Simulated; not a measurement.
Ideal-gas functions of C$_{3}$HNO, SMILES `N#CC=C=O` at 600 K and 1 bar, from a frequency run at PBE0-D4/def2-TZVP.

Molar mass 67.05 g/mol, point group Cs (symmetry number 1), electronic degeneracy 1, moments of inertia 16.749, 179.168, 195.916 u Å². Harmonic wavenumbers (cm⁻¹, unscaled): 144, 406, 429, 536, 599, 669, 994, 1135, 1417, 2277, 2365, 3211.

Use S(trans) = R[1.5 ln M + 2.5 ln T − 1.1517]; rotational temperatures θ = 24.2544 K / I; S(rot) = R[ln(√π/σ · √(T³/θAθBθC)) + 1.5]; for each mode x = 1.438777 ν̃/T, S = R[x/(eˣ − 1) − ln(1 − e⁻ˣ)] and H = RT x/(eˣ − 1); 1 cm⁻¹ = 0.0119627 kJ/mol; R = 8.31446 J/(mol·K).

By hand: the entropy, in J/(mol·K).

Translation 175.8. Rotation: θ = 1.4481, 0.1354, 0.1238 K, giving 112.5. Vibration, mode by mode: 17.20, 8.86, 8.44, 6.78, 5.98, 5.22, 2.82, 2.16, 1.26, 0.23, 0.19, 0.03, in all 59.2. Electronic 0.0. Sum 347.5 J/(mol·K).

By hand: H − E and G − E in kJ/mol, counted from the electronic energy.

Zero-point energy ½ × 14182 × 0.0119627 = 84.8; thermal vibration 19.7; translation, rotation and pV give 4 RT = 20.0. H − E = 124.5 kJ/mol, and G − E = 124.5 − 600 × 347.5/1000 = -84.0 kJ/mol.

Vibration gives 17 % of the entropy, 17.2 J/(mol·K) of it from the mode under 150 cm⁻¹: soft modes count most, and the harmonic formula is weakest for them.

Wall times of runs on this molecule (6 atoms): PBE0-D4/def2-TZVP relaxation, 11 s; PBE0-D4/def2-TZVP vibrational analysis, 32 s. They ran on 4 threads of Arm Neoverse V1. The hosts were shared, so the times are rough. The program was a development build.
